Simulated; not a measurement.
# C3H6S3 (1,3,5-trithiane) at wB97X/6-31G(d) (spherical functions)

What is the energy change on altering one bond length of C3H6S3 (1,3,5-trithiane) at wB97X/6-31G* (spherical functions)? 

The calculation is run with an electronic-structure code.

44 further runs of the same task are left out: 44 set aside as unsound or not needed. Runs told in other sessions of the task aren't counted.

### Step 1. The molecule

The species is C3H6S3 (12 atoms), meant as a singlet with charge 0. As SMILES, `C1SCSCS1`. The coordinates come from a PBE0-D4/def2-TZVP relaxation. This is one conformer, not always the lowest.

Bond lengths: C1–S2 1.799 Å, S2–C3 1.799 Å, C3–S4 1.799 Å, S4–C5 1.799 Å, C1–S6 1.799 Å, C5–S6 1.799 Å, C1–H7 1.090 Å, C1–H8 1.094 Å, C3–H9 1.094 Å, C3–H10 1.090 Å, C5–H11 1.090 Å, C5–H12 1.094 Å. Some angles: C1–S2–C3 98.7°, S2–C1–S6 116.3°, S2–C3–S4 116.3°, C3–S4–C5 98.7°, S4–C5–S6 116.3°, C1–S6–C5 98.7°, S2–C1–H7 106.4°, S2–C1–H8 109.7°, S6–C1–H7 106.4°, S6–C1–H8 109.7°.

### Step 2. The energy at wB97X/6-31G(d) (spherical functions)

File job.yaml:

```yaml
basis:
  gaussian:
    orbitals: 6-31G_st_-spherical.json
crystal:
  periodic: [false, false, false]
  atoms:
    - symbol: C
      position_ang: [-1.362140, -0.696780, 0.380560]
    - symbol: S
      position_ang: [-0.934790, -0.946510, -1.349450]
    - symbol: C
      position_ang: [0.801340, -0.480180, -1.270060]
    - symbol: S
      position_ang: [1.146280, 1.238160, -0.862370]
    - symbol: C
      position_ang: [0.496640, 1.254550, 0.815590]
    - symbol: S
      position_ang: [-1.275890, 0.995650, 0.985620]
    - symbol: H
      position_ang: [-2.401310, -1.008780, 0.488250]
    - symbol: H
      position_ang: [-0.746540, -1.345630, 1.010120]
    - symbol: H
      position_ang: [1.328610, -1.137870, -0.573110]
    - symbol: H
      position_ang: [1.210010, -0.647210, -2.267000]
    - symbol: H
      position_ang: [0.701390, 2.248450, 1.214380]
    - symbol: H
      position_ang: [1.036410, 0.526140, 1.427480]
hamiltonian:
  xc: {name: wB97X}
accuracy: high
output:
  orbitals: {seedname: orbitals}
```

The basis set 6-31G* is read from a file made from the Basis Set Exchange's data (not shown).

Command:

```bash
$ dft run job.yaml --threads 1 --pin off --max-ram 3480MiB --events-out events.jsonl --progress --plain --runs-dir runs
```

The log of the run:

```text
Warning: RAYON_NUM_THREADS=1 ignored (pool sized by the plan → 1); use --threads N
Functional definition: wB97X
  name "wB97X"
  parameter omega = 0.3/bohr
  parameter cx = 0.157706
  parameter cx1 = 0.726479
  parameter cx2 = 1.04760
  parameter cx3 = -5.70635
  parameter cx4 = 13.2794
  parameter css1 = -4.33879
  parameter css2 = 18.2308
  parameter css3 = -31.7430
  parameter css4 = 17.2901
  parameter cos1 = 2.37031
  parameter cos2 = -11.3995
  parameter cos3 = 6.58405
  parameter cos4 = -3.78132
  exchange = spin_sum(e_x_unif_sr(omega)*poly(b97_u_x, 1 - cx, cx1, cx2, cx3, cx4)) + cx*exact_x_sr(omega)
      + exact_x_lr(omega)
  correlation = spin_sum(e_c_pw_same_spin*poly(b97_u_same, 1, css1, css2, css3, css4))
      + integral(e_c_pw_opposite_spin*poly(b97_u_opposite, 1, cos1, cos2, cos3, cos4))
2641 factors; integrals over basis functions are off by at most 3.4e-9 eV
451 factors; integrals over basis functions are off by at most 2.1e-9 eV
mean field evaluation 1: about -35710.8310 eV, gradient 1.8e1 eV
mean field evaluation 2: about -35711.7244 eV, gradient 5.4e0 eV
mean field evaluation 4: about -35711.8129 eV, gradient 7.4e-1 eV
mean field evaluation 8: about -35712.0552 eV, gradient 5.2e-2 eV
mean field evaluation 16: about -35712.0552 eV, gradient 2.5e-5 eV
mean field -35712.05522948 eV, -1312.3938231829 hartree, gradient 3.2e-8 eV, S^2 0.000000; 0 other end points of the search recorded, 0 dependent functions left out
reference -35712.05522693 eV, -1312.3938230892 hartree; 36, 36 occupied and 72, 72 virtual orbitals, 2641 factors
Total energy: -35712.05522693 eV, -1312.3938230892 hartree
```

Run time: 50 s. Hardware: 1 thread of Arm Neoverse V2, shared host; peak memory 0.83 GiB.

### Step 3. The distorted shape

File molecule.yaml:

```yaml
crystal:
  periodic: [false, false, false]
  atoms:
    - {symbol: C, position_ang: [-1.392859, -0.845896, 0.320729]}
    - {symbol: S, position_ang: [-0.965509, -1.095626, -1.409281]}
    - {symbol: C, position_ang: [0.770621, -0.629296, -1.329891]}
    - {symbol: S, position_ang: [1.115561, 1.089044, -0.922201]}
    - {symbol: C, position_ang: [0.465921, 1.105434, 0.755759]}
    - {symbol: S, position_ang: [-1.306609, 0.846534, 0.925789]}
    - {symbol: H, position_ang: [-2.432029, -1.157896, 0.428419]}
    - {symbol: H, position_ang: [-0.777259, -1.494746, 0.950289]}
    - {symbol: H, position_ang: [1.297891, -1.286986, -0.632941]}
    - {symbol: H, position_ang: [1.179291, -0.796326, -2.326831]}
    - {symbol: H, position_ang: [0.701390, 2.248450, 1.214380]}
    - {symbol: H, position_ang: [1.005691, 0.377024, 1.367649]}
basis:
  gaussian:
    orbitals: 6-31G_st_-spherical.json
output: {orbitals: {seedname: orbitals}}
accuracy: high
hamiltonian:
  xc: {name: wB97X}
```

The basis set 6-31G* is read from a file made from the Basis Set Exchange's data (not shown).

Command:

```bash
$ dft run molecule.yaml --threads 1 --pin off --max-ram 3480MiB --events-out events.jsonl --progress --plain --runs-dir runs
```

The log of the run, shortened:

```text
Warning: RAYON_NUM_THREADS=1 ignored (pool sized by the plan → 1); use --threads N
[... 2 set-up lines as earlier in the session ...]
[...]
      + exact_x_lr(omega)
[...]
      + integral(e_c_pw_opposite_spin*poly(b97_u_opposite, 1, cos1, cos2, cos3, cos4))
2643 factors; integrals over basis functions are off by at most 3.4e-9 eV
451 factors; integrals over basis functions are off by at most 2.4e-9 eV
[...]
mean field -35711.71946320 eV, -1312.3814839999 hartree, gradient 1.8e-8 eV, S^2 0.000000; 0 other end points of the search recorded, 0 dependent functions left out
reference -35711.71946063 eV, -1312.3814839054 hartree; 36, 36 occupied and 72, 72 virtual orbitals, 2643 factors
Total energy: -35711.71946063 eV, -1312.3814839054 hartree
```

Run time: 49 s. Hardware: 1 thread of Arm Neoverse V2, shared host; peak memory 0.83 GiB.

### Step 4. What came out

At wB97X/6-31G* (spherical functions):

| quantity | value |
| --- | --- |
| first shape: total energy | -1312.39382 Eh |
| first shape: HOMO energy | -8.84 eV |
| first shape: LUMO energy | 2.62 eV |
| first shape: HOMO–LUMO gap | 11.46 eV |
| distorted shape: total energy | -1312.38148 Eh |
| distorted shape: HOMO energy | -8.84 eV |
| distorted shape: LUMO energy | 2.61 eV |
| distorted shape: HOMO–LUMO gap | 11.45 eV |
| energy change with the C5–H11 bond stretched from 1.090 to 1.254 Å | 0.336 eV |

In words: With the C5–H11 bond stretched from 1.090 to 1.254 Å the energy rises by 0.34 eV (32.4 kJ/mol). The first shape isn't relaxed at this level, so the change isn't measured from a minimum.
